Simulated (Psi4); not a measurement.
# Si2H5Cl (SMILES [SiH3][SiH2]Cl) at TPSSh/cc-pVDZ, part 2 of 2

Psi4 1.11. The steps go on from the part before.

### 3 The distorted shape: a single-point energy at TPSSh/cc-pVDZ

The input, calc.in:

```
memory 2.2 GB

molecule system {
  0 1
  Si
  Si 1 r2
  Cl 2 r3 1 a3
  H 1 r4 2 a4 3 d4
  H 1 r5 4 a5 2 d5
  H 1 r6 5 a6 4 d6
  H 2 r7 3 a7 1 d7
  H 2 r8 7 a8 3 d8

  r2 = 2.337877
  r3 = 2.064511
  a3 = 108.68745
  r4 = 1.488032
  a4 = 109.60638
  d4 = -179.90149
  r5 = 1.485871
  a5 = 109.27714
  d5 = 120.06502
  r6 = 1.485873
  a6 = 109.49243
  d6 = -119.66988
  r7 = 1.7076
  a7 = 107.73698
  d7 = -121.39251
  r8 = 1.484843
  a8 = 108.84861
  d8 = 116.56043
  units angstrom
  symmetry c1
}

set {
  puream               true
  e_convergence        1e-09
  d_convergence        1e-08
  scf_type             pk
  dft_radial_points    99
  dft_spherical_points 590
}

energy_value, wavefunction = energy('tpssh/cc-pVDZ', return_wfn=True)
oeprop(wavefunction, 'QUADRUPOLE', 'MULLIKEN_CHARGES', 'DIPOLE')
```

Started as:

```
psi4 -i calc.in -o calc.out -n 1
```

calc.out:

```text
Psi4 1.11 release

   => Loading Basis Set <=

    Name: CC-PVDZ
    Role: ORBITAL
    Keyword: BASIS

         ---------------------------------------------------------
                                   SCF
                              RKS Reference
                        1 Threads,   2098 MiB Core
         ---------------------------------------------------------

  ==> Geometry <==

    Molecular point group: c1
    Full point group: C1

    Geometry (in Angstrom), charge = 0, multiplicity = 1:

       Center              X                  Y                   Z               Mass
    ------------   -----------------  -----------------  -----------------  -----------------
         SI          -0.001882369234     0.697598439683    -1.820439834411    27.976926534650
         SI          -0.001882369234     0.697598439683     0.517437165589    27.976926534650
         CL          -0.001882369234    -1.258072534902     1.178917859403    34.968852682000
         H            0.000527702172     2.099352411966    -2.319758596092     1.007825032230
         H           -1.216938431543     0.001804076922    -2.317754220727     1.007825032230
         H            1.209792541920    -0.003115788181    -2.319100092179     1.007825032230
         H            1.386468440109     1.461838345448     1.153296549913     1.007825032230
         H           -1.210029005428     1.361642430523     1.068967779728     1.007825032230

  Running in c1 symmetry.

  Rotational constants: A =      0.35213  B =      0.07543  C =      0.06519 [cm^-1]
  Rotational constants: A =  10556.68404  B =   2261.40892  C =   1954.25235 [MHz]
  Nuclear repulsion =  190.542405404928587

  Charge       = 0
  Multiplicity = 1
  Electrons    = 50
  Nalpha       = 25
  Nbeta        = 25

  ==> Algorithm <==

  SCF Algorithm Type is PK.
  DIIS enabled.
  MOM disabled.
  Fractional occupation disabled.
  Guess Type is SAD.
  Energy threshold   = 1.00e-09
  Density threshold  = 1.00e-08
  Integral threshold = 1.00e-12

  ==> Primary Basis <==

  Basis Set: CC-PVDZ
    Blend: CC-PVDZ
    Number of shells: 39
    Number of basis functions: 79
    Number of Cartesian functions: 82
    Spherical Harmonics?: true
    Max angular momentum: 2

  ==> DFT Potential <==

   => LibXC <=

    Version 7.1.2

   => Composite Functional: TPSSH <=

    TPSSh Hyb-GGA Exchange-Correlation Functional

    Deriv               =              1
    GGA                 =           TRUE
    Meta                =           TRUE

    Exchange Hybrid     =           TRUE
    MP2 Hybrid          =          FALSE

   => Exchange Functionals <=

    0.9000   Tao, Perdew, Staroverov & Scuseria

   => Exact (HF) Exchange <=

    0.1000               HF

   => Correlation Functionals <=

    1.0000   Tao, Perdew, Staroverov & Scuseria

   => LibXC Density Thresholds  <==

    XC_HYB_MGGA_XC_TPSSH:  1.00E-15

   => Molecular Quadrature <=

    Radial Scheme          =       TREUTLER
    Pruning Scheme         =           NONE
    Nuclear Scheme         =       TREUTLER

    Blocking Scheme        =         OCTREE
    BS radius alpha        =              1
    Pruning alpha          =              1
    Radial Points          =             99
    Spherical Points       =            590
    Total Points           =         441376
    Total Blocks           =           3164
    Max Points             =            256
    Max Functions          =             79
    Weights Tolerance      =       1.00E-15

  ==> Integral Setup <==

  Using in-core PK algorithm.
   Calculation information:
      Number of atoms:                   8
      Number of AO shells:              39
      Number of primitives:            175
      Number of atomic orbitals:        82
      Number of basis functions:        79

      Integral cutoff                 1.00e-12
      Number of threads:                 1

  Performing in-core PK
  Using 9988760 doubles for integral storage.
  We computed 292506 shell quartets total.
  Whereas there are 304590 unique shell quartets.

  ==> DiskJK: Disk-Based J/K Matrices <==

    J tasked:                  Yes
    K tasked:                  Yes
    wK tasked:                  No
    Memory [MiB]:              297
    Schwarz Cutoff:          1E-12

  Cached 50.0% of DFT collocation blocks in 1.066 [GiB].

  Minimum eigenvalue in the overlap matrix is 7.0930699291E-03.
  Reciprocal condition number of the overlap matrix is 1.7369345326E-03.
    Using symmetric orthogonalization.

  ==> Pre-Iterations <==

  SCF Guess: Superposition of Atomic Densities via on-the-fly atomic UHF (no occupation information).

   -------------------------
    Irrep   Nso     Nmo
   -------------------------
     A         79      79
   -------------------------
    Total      79      79
   -------------------------

  ==> Iterations <==

                        Total Energy        Delta E     RMS |[F,P]|

   @RKS iter SAD: -1041.89253401571136   -1.04189e+03   0.00000e+00
   @RKS iter   1: -1042.22931762798294   -3.36784e-01   3.06541e-03 DIIS/ADIIS
   @RKS iter   2: -1042.25128932754797   -2.19717e-02   2.27370e-03 DIIS/ADIIS
   @RKS iter   3: -1042.27373548481251   -2.24462e-02   3.26965e-04 DIIS/ADIIS
   @RKS iter   4: -1042.27423816203691   -5.02677e-04   9.21411e-05 DIIS
   @RKS iter   5: -1042.27427418010279   -3.60181e-05   2.12413e-05 DIIS
   @RKS iter   6: -1042.27427611254211   -1.93244e-06   6.36674e-06 DIIS
   @RKS iter   7: -1042.27427629421663   -1.81675e-07   8.34463e-07 DIIS
   @RKS iter   8: -1042.27427629780709   -3.59046e-09   1.90279e-07 DIIS
   @RKS iter   9: -1042.27427629796057   -1.53477e-10   4.80460e-08 DIIS
   @RKS iter  10: -1042.27427629797057   -1.00044e-11   5.29407e-09 DIIS
  Energy and wave function converged.

  ==> Post-Iterations <==

   Electrons on quadrature grid:
      Ntotal   =   49.9999999588 ; deviation = -4.122e-08

    Orbital Energies [Eh]
    ---------------------

    Doubly Occupied:

       1A   -101.382534     2A    -66.055658     3A    -66.010638
       4A     -9.375658     5A     -7.121847     6A     -7.115050
       7A     -7.114958     8A     -5.269805     9A     -5.232890
      10A     -3.620166    11A     -3.616453    12A     -3.615833
      13A     -3.580481    14A     -3.580026    15A     -3.579916
      16A     -0.808388    17A     -0.557085    18A     -0.493466
      19A     -0.383113    20A     -0.367115    21A     -0.350992
      22A     -0.344515    23A     -0.339654    24A     -0.299355
      25A     -0.279445

    Virtual:

      26A     -0.026445    27A     -0.012179    28A      0.011040
      29A      0.035215    30A      0.052772    31A      0.058027
      32A      0.070994    33A      0.209692    34A      0.244237
      35A      0.252458    36A      0.263342    37A      0.267979
      38A      0.272888    39A      0.287132    40A      0.301493
      41A      0.337264    42A      0.415338    43A      0.421804
      44A      0.430092    45A      0.437650    46A      0.445867
      47A      0.476998    48A      0.492482    49A      0.516152
      50A      0.569802    51A      0.599451    52A      0.607152
      53A      0.653102    54A      0.690467    55A      0.728056
      56A      0.752815    57A      0.795362    58A      0.821752
      59A      0.840766    60A      0.875803    61A      0.899167
      62A      0.916060    63A      0.932574    64A      1.239685
      65A      1.241928    66A      1.336287    67A      1.386601
      68A      1.390252    69A      1.459333    70A      1.516306
      71A      1.531611    72A      1.572907    73A      1.658741
      74A      1.663583    75A      1.787515    76A      1.867129
      77A      1.937352    78A      2.004481    79A      2.041184

    Final Occupation by Irrep:
              A
    DOCC [    25 ]
    NA   [    25 ]
    NB   [    25 ]

  @RKS Final Energy: -1042.27427629797057

   => Energetics <=

    Nuclear Repulsion Energy =            190.5424054049285871
    One-Electron Energy =               -1820.3813573171044027
    Two-Electron Energy =                 652.5561027727684404
    DFT Exchange-Correlation Energy =     -64.9914271585631553
    Empirical Dispersion Energy =           0.0000000000000000
    VV10 Nonlocal Energy =                  0.0000000000000000
    Total Energy =                      -1042.2742762979705731

Computation Completed

Properties will be evaluated at   0.000000,   0.000000,   0.000000 [a0]

Properties computed using the SCF density matrix

 Multipole Moments:

 ------------------------------------------------------------------------------------
     Multipole            Electronic (a.u.)      Nuclear  (a.u.)        Total (a.u.)
 ------------------------------------------------------------------------------------

 L = 1.  Multiply by 2.5417464519 to convert [e a0] to [Debye]
 Dipole X            :         -0.2597325            0.1608433           -0.0988891
 Dipole Y            :         -5.3661147            5.7958745            0.4297598
 Dipole Z            :          5.2040221           -5.5459348           -0.3419127
 Magnitude           :                                                    0.5580115

 ------------------------------------------------------------------------------------

	total time  =         48 seconds =       0.80 minutes

Properties will be evaluated at   0.000000,   0.000000,   0.000000 [a0]
OEProp: No title given, name of density matrix used for the following properties is 'SCF density'

 Multipole Moments:

 ------------------------------------------------------------------------------------
     Multipole            Electronic (a.u.)      Nuclear  (a.u.)        Total (a.u.)
 ------------------------------------------------------------------------------------

 L = 1.  Multiply by 2.5417464519 to convert [e a0] to [Debye]
 Dipole X            :         -0.2597325            0.1608433           -0.0988891
 Dipole Y            :         -5.3661147            5.7958745            0.4297598
 Dipole Z            :          5.2040221           -5.5459348           -0.3419127
 Magnitude           :                                                    0.5580115

 L = 2.  Multiply by 1.3450342976 to convert [e a0^2] to [Debye ang]
 Quadrupole XX       :        -54.2885451           22.6089892          -31.6795559
 Quadrupole XY       :         -1.6145048            1.3491470           -0.2653578
 Quadrupole XZ       :         -1.3283679            1.1279203           -0.2004476
 Quadrupole YY       :       -206.4951255          174.7359369          -31.7591886
 Quadrupole YZ       :        142.0963534         -141.6458195            0.4505340
 Quadrupole ZZ       :       -362.0546311          329.8809455          -32.1736857
 Traceless XX        :        153.3242221         -153.1329680            0.1912542
 Traceless YY        :          1.1176418           -1.0060203            0.1116214
 Traceless ZZ        :       -154.4418639          154.1389883           -0.3028756

 ------------------------------------------------------------------------------------
  Mulliken Charges: (a.u.)
   Center  Symbol    Alpha    Beta     Spin     Total
       1    SI     6.93612  6.93612  0.00000  0.12776
       2    SI     6.86984  6.86984  0.00000  0.26031
       3    CL     8.61223  8.61223  0.00000 -0.22446
       4     H     0.51838  0.51838  0.00000 -0.03677
       5     H     0.51410  0.51410  0.00000 -0.02820
       6     H     0.51347  0.51347  0.00000 -0.02695
       7     H     0.52230  0.52230  0.00000 -0.04460
       8     H     0.51355  0.51355  0.00000 -0.02710

   Total alpha = 25.00000, Total beta = 25.00000, Total charge =  0.00000

    Psi4 run time: 0:00:48.24
```

Wall time 50 s (1 thread of AMD EPYC 7B13 (Zen 3), shared host); peak memory 1.5 GiB.

### 4 Summary of results

This closing draws on all 2 parts.

At TPSSh/cc-pVDZ:

| quantity | value |
| --- | --- |
| first shape: total energy | -1042.28556 Eh |
| first shape: dipole moment | 1.45 D |
| first shape: HOMO energy | -7.59 eV |
| first shape: LUMO energy | -0.68 eV |
| first shape: HOMO–LUMO gap | 6.90 eV |
| first shape: largest force on an atom | 0.733 eV/Å |
| distorted shape: total energy | -1042.27428 Eh |
| distorted shape: dipole moment | 1.42 D |
| distorted shape: HOMO energy | -7.60 eV |
| distorted shape: LUMO energy | -0.72 eV |
| distorted shape: HOMO–LUMO gap | 6.88 eV |
| energy change with the Si2–H7 bond stretched from 1.485 to 1.708 Å | 0.307 eV |

With the Si2–H7 bond stretched from 1.485 to 1.708 Å the energy rises by 0.31 eV (29.6 kJ/mol). The first shape isn't relaxed at this level, so the change isn't measured from a minimum. The largest force (first shape) is 0.73 eV/Å: the shape isn't a stationary point for this species at this level.
